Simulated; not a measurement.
Input file for the program: R-SVWN5/def2-TZVPPD on SiH4 (SMILES [SiH4]). Files ending in .json are basis or fitting sets from the Basis Set Exchange.

Input:
```yaml
crystal:
  periodic: [false, false, false]
  atoms:
    - {symbol: Si, position_ang: [0.21561361, -0.23727616, 0.01070586]}
    - {symbol: H, position_ang: [0.80358519, -1.54370942, 0.37642308]}
    - {symbol: H, position_ang: [-0.99321581, -0.00538389, 0.84144561]}
    - {symbol: H, position_ang: [-0.18081622, -0.23855966, -1.41453560]}
    - {symbol: H, position_ang: [1.18768323, 0.84669029, 0.26766979]}
basis:
  gaussian:
    orbitals: def2-TZVPPD.json
hamiltonian:
  xc: {name: SVWN5}
scf: {lower_state_search: off}
```

The head of its log:

```
WARN dft: RAYON_NUM_THREADS=1 ignored (pool sized by the plan → 1); use --threads N
Functional definition: SVWN5
these checks for a lower state are left out or cut short: stability, starts, cluster_reference, orbital_swaps, neighbouring_geometries, increment
integrals: 0.02 GiB planned
541 factors; their error is unknown
mean field: 0.26 GiB planned
mean field evaluation 1: about -7908.6637 eV, gradient 1.6e1 eV
mean field evaluation 2: about -7909.3003 eV, gradient 1.0e1 eV
```

Task: Give the final energy of this run.

Result: -290.6749 hartree.
